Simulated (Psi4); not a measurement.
# CN− (cyanide): TPSSh/aug-cc-pVTZ

What is the vertical singlet–triplet gap of CN− (cyanide) at TPSSh/aug-cc-pVTZ? 

Program for the calculation: Psi4 1.11.

1 further run of the same task is left out (it didn't finish).

## (1) Starting point

CN−: 2 atoms, total charge -1, spin state singlet. SMILES: `[C-]#N`. The shape is that of a PBE0-D4/def2-TZVPD optimisation.

Bond lengths: C1–N2 1.170 Å.

## (2) Energy and gradient at TPSSh/aug-cc-pVTZ

job.py reads:

```python
import psi4

psi4.set_memory('1600 MB')
psi4.set_num_threads(1)
psi4.core.set_output_file('run.log', False)

m = psi4.geometry("""
-1 1
C      0.94429614    -0.30556871     0.48622653
N     -0.94429614     0.30556871    -0.48622653
units bohr
symmetry c1
""")

psi4.set_options({
    'basis': 'aug-cc-pVTZ',
    'puream': True,
    'e_convergence': 1e-09,
    'd_convergence': 1e-08,
    'scf_type': 'pk',
    'dft_radial_points': 99,
    'dft_spherical_points': 590,
})

e, wfn = psi4.gradient('tpssh', molecule=m, return_wfn=True)
psi4.oeprop(wfn, 'MAYER_INDICES', 'QUADRUPOLE', 'DIPOLE', title='TPSSH')
print('gradient / Eh bohr^-1')
print(e.np.round(6))
print(f'energy = {wfn.energy():.10f} Eh')
for k, v in sorted(psi4.core.scalar_variables().items()):
    print(f'{k:45s} {v:18.10f}')
```

Launch:

```bash
$ python job.py
```

run.log:

```text
[...]
  Running in c1 symmetry.
[...]
  Nuclear repulsion =   19.000956390798841
[...]
  Multiplicity = 1
[...]
  Nalpha       = 7
  Nbeta        = 7
[...]
    Number of basis functions: 92
[...]
   @RKS iter   1:   -92.60753898729493   -4.18478e-01   8.09899e-03 DIIS/ADIIS
[...]
   @RKS iter  10:   -92.88940178682621   -1.91136e-11   4.28072e-09 DIIS
[...]
    Orbital Energies [Eh]
    ---------------------
    Doubly Occupied:
       1A    -13.971406     2A     -9.850000     3A     -0.598923
       4A     -0.140166     5A     -0.057935     6A     -0.057935
       7A     -0.023280
[...]
  @RKS Final Energy:   -92.88940178682621
   => Energetics <=
    Nuclear Repulsion Energy =             19.0009563907988408
    One-Electron Energy =                -166.6700209186161032
    Two-Electron Energy =                  66.0255237769356569
    DFT Exchange-Correlation Energy =     -11.2458610359446123
    Empirical Dispersion Energy =           0.0000000000000000
    VV10 Nonlocal Energy =                  0.0000000000000000
    Total Energy =                        -92.8894017868262125
[...]
  -Total Gradient:
     Atom            X                  Y                   Z
    ------   -----------------  -----------------  -----------------
       1       -0.000000000000    -0.000000000000    -0.013343678586
       2        0.000000000000    -0.000000000000     0.013341922431
[...]
 Multipole Moments:
 ------------------------------------------------------------------------------------
     Multipole            Electronic (a.u.)      Nuclear  (a.u.)        Total (a.u.)
 ------------------------------------------------------------------------------------
 L = 1.  Multiply by 2.5417464519 to convert [e a0] to [Debye]
 Dipole X            :         -0.0000000           -0.0000000           -0.0000000
 Dipole Y            :         -0.0000000            0.0000000           -0.0000000
 Dipole Z            :         -0.2608643            0.0015679           -0.2592965
 Magnitude           :                                                    0.2592965
 L = 2.  Multiply by 1.3450342976 to convert [e a0^2] to [Debye ang]
 Quadrupole XX       :        -11.1934389            0.0000000          -11.1934389
 Quadrupole XY       :         -0.0000000           -0.0000000           -0.0000000
[...]
```

On the terminal:

```text
gradient / Eh bohr^-1
[[-0.       -0.       -0.013344]
 [ 0.       -0.        0.013342]]
energy = -92.8894017868 Eh
CURRENT ENERGY                                    -92.8894017868
CURRENT REFERENCE ENERGY                          -92.8894017868
DD SOLVATION ENERGY                                 0.0000000000
DFT FUNCTIONAL TOTAL ENERGY                       -92.8894017868
DFT TOTAL ENERGY                                  -92.8894017868
DFT VV10 ENERGY                                     0.0000000000
DFT XC ENERGY                                     -11.2458610359
GRID ELECTRONS ALPHA                                7.0000000073
GRID ELECTRONS BETA                                 7.0000000073
GRID ELECTRONS TOTAL                               14.0000000145
NUCLEAR REPULSION ENERGY                           19.0009563908
ONE-ELECTRON ENERGY                              -166.6700209186
PCM POLARIZATION ENERGY                             0.0000000000
PE ENERGY                                           0.0000000000
SCF ITERATION ENERGY                              -92.8894017868
SCF ITERATIONS                                     10.0000000000
SCF TOTAL ENERGY                                  -92.8894017868
TWO-ELECTRON ENERGY                                66.0255237769
XC GRID RADIAL POINTS                              99.0000000000
XC GRID SPHERICAL POINTS                          590.0000000000
XC GRID TOTAL POINTS                           115263.0000000000
```

Run time: 16 s. Hardware: 1 thread of INTEL XEON PLATINUM 8581C at 2.10GHz (Emerald Rapids), shared host; peak memory 0.73 GiB.

## (3) The triplet, same level

cn.in reads:

```
memory 1600 mb

molecule m {
  -1 3
  C      0.499700    -0.161700     0.257300
  N     -0.499700     0.161700    -0.257300
  symmetry c1
}

set {
  basis                aug-cc-pVTZ
  reference            uks
  puream               true
  e_convergence        1e-09
  d_convergence        1e-08
  scf_type             pk
  dft_radial_points    99
  dft_spherical_points 590
  maxiter              200
}

energy_value = gradient("tpssh")
```

Launch:

```bash
$ psi4 -i cn.in -o cn.out -n 1
```

cn.out:

```text
[...]
  Running in c1 symmetry.
[...]
  Nuclear repulsion =   19.000956281889884
[...]
  Multiplicity = 3
[...]
  Nalpha       = 8
  Nbeta        = 6
[...]
    Number of basis functions: 92
[...]
   @UKS iter   1:   -92.30690299842939   -1.17842e-01   9.30798e-03 DIIS/ADIIS
[...]
   @UKS iter  15:   -92.70028049725104   -1.23492e-11   8.79776e-09 DIIS
[...]
   @S^2 Observed:                2.007948216E+00
[...]
    Orbital Energies [Eh]
    ---------------------
    Alpha Occupied:
       1A    -14.092235     2A    -10.019377     3A     -0.724760
       4A     -0.286317     5A     -0.184202     6A     -0.172761
       7A     -0.168274     8A      0.110999
    Alpha Virtual:
       9A      0.139841    10A      0.144254    11A      0.150014
      12A      0.169937    13A      0.179687    14A      0.221141
      15A      0.236853    16A      0.242174    17A      0.321308
      18A      0.369062    19A      0.371924    20A      0.434978
      21A      0.459951    22A      0.472417    23A      0.525423
      24A      0.525577    25A      0.542465    26A      0.573684
[...]
  @UKS Final Energy:   -92.70028049725104
   => Energetics <=
    Nuclear Repulsion Energy =             19.0009562818898843
    One-Electron Energy =                -164.9239274431229205
    Two-Electron Energy =                  64.3676234579317281
    DFT Exchange-Correlation Energy =     -11.1449327939497422
    Empirical Dispersion Energy =           0.0000000000000000
    VV10 Nonlocal Energy =                  0.0000000000000000
    Total Energy =                        -92.7002804972510432
[...]
 Multipole Moments:
 ------------------------------------------------------------------------------------
     Multipole            Electronic (a.u.)      Nuclear  (a.u.)        Total (a.u.)
 ------------------------------------------------------------------------------------
 L = 1.  Multiply by 2.5417464519 to convert [e a0] to [Debye]
 Dipole X            :         -0.0000000           -0.0000000           -0.0000000
 Dipole Y            :         -0.0000000            0.0000000           -0.0000000
 Dipole Z            :         -1.5234096            0.0015679           -1.5218417
 Magnitude           :                                                    1.5218417
[...]
  -Total Gradient:
     Atom            X                  Y                   Z
    ------   -----------------  -----------------  -----------------
       1        0.000000000000    -0.000000000000    -0.045318382757
       2        0.000000000000     0.000000000000     0.045319447640
[...]
```

Run time: 28 s. Hardware: 1 thread of INTEL XEON PLATINUM 8581C at 2.10GHz (Emerald Rapids), shared host; peak memory 0.74 GiB.

## (4) What came out

Level: TPSSh/aug-cc-pVTZ.

```
                                                      quantity         value
                                         singlet: total energy  -92.88940 Eh
                                          singlet: HOMO energy      -0.63 eV
                                          singlet: LUMO energy       4.65 eV
singlet: HOMO–LUMO gap (to an unbound level, set by the basis)       5.28 eV
                             singlet: largest force on an atom    0.686 eV/Å
                                         triplet: total energy  -92.70028 Eh
                   triplet: HOMO energy (highest over α and β)       3.02 eV
                                                 triplet: ⟨S²⟩         2.008
                             triplet: largest force on an atom    2.330 eV/Å
              vertical energy of the triplet above the singlet      5.146 eV
```

**Reading.** At this shape the triplet lies 5.15 eV (497 kJ/mol) above the singlet. For an anion a state so high probably lies above electron detachment. The largest force (singlet) is 0.69 eV/Å: the shape isn't a stationary point for this species at this level. The HOMO (triplet) lies at positive energy, 3.02 eV; only total energies tell whether the electron is bound.
